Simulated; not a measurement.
Saddle point of CH₃NOS, closed shell (CH₃NOS ([NH2][C]([OH])[S]) → CH₃NOS ([NH2][C]([O])[SH]); bonds formed: H1–S5; bonds broken: H1–O2), PBE0-D4/def2-TZVP structure:

H1  (0.583, -1.530, -0.944)
O2  (-0.063, -1.400, 0.229)
C3  (0.072, -0.187, -0.117)
N4  (-0.378, 0.820, 0.626)
S5  (0.889, -0.093, -1.622)
H6  (-0.843, 0.619, 1.494)
H7  (-0.261, 1.771, 0.334)
(Å)

Energies are electronic, without zero-point energy. Barriers and step energies count from the start structure reached by relaxing down the imaginary mode; all methods use the PBE0-D4 structures, on which another method's saddle can fall below an end. Computed with an electronic-structure code (basis: def2-TZVPP, with def2-QZVPP for the basis limit); correlated methods freeze the cores. B3LYP uses VWN-RPA correlation. Extrapolation: Hartree–Fock as exp(−7.88 √X), correlation as X^−2.97.

| method | barrier (kcal/mol) | step energy (kcal/mol) |
| --- | --- | --- |
| SPW92 | 20.48 | 0.31 |
| PBE-D4 | ? | -2.21 |
| BLYP-D4 | ? | -3.20 |
| r2SCAN-D4 | 25.61 | -1.71 |
| B97M-V | 28.29 | -1.50 |
| PBE0-D4 | 26.55 | -0.98 |
| B3LYP-D4 | 27.99 | -2.01 |
| r2SCAN0-D4 | 28.49 | -0.59 |
| BHLYP-D4 | 32.71 | -0.91 |
| CAM-B3LYP-D4 | 28.80 | -1.60 |
| wB97X-V | 28.43 | -1.96 |
| wB97M-V | 28.49 | -0.74 |
| B2PLYP | 27.95 | -1.67 |
| PBE-QIDH | 28.29 | -0.48 |
| RPA on PBE | 27.24 | -2.23 |
| HF | ? | -1.03 |
| MP2 | 27.00 | -0.95 |
| CCSD | 30.81 | -1.31 |
| CCSD(T) | 28.46 | -1.39 |

Question: Fill in the withheld barriers. (To be estimated.)

Answer: Computed: HF 40.07; BLYP-D4 24.87; PBE-D4 22.48 kcal/mol. Each is the energy of the saddle less that of the start structure, by the same method.

For comparison, the barrier by CCSD(T) at an estimated basis limit (MP2 extrapolated from triple and quadruple zeta, plus CCSD(T) − MP2 in triple zeta) is 28.56 kcal/mol.

No T1 diagnostic of these runs exceeds 0.018.

Labels in which every atom is bracketed show which atoms are joined, not bond orders.

For scale, one of the runs: CCSD(T)/def2-TZVPP, 177 basis functions, launched by `dft run in.yaml --threads 2 --pin off --events-out ev --progress --plain --max-ram 4352MiB`. Time: 18 s of wall clock on 2 CPU threads of an Intel Xeon 6975P-C; the host was shared. Peak host memory: 1.8 GiB.
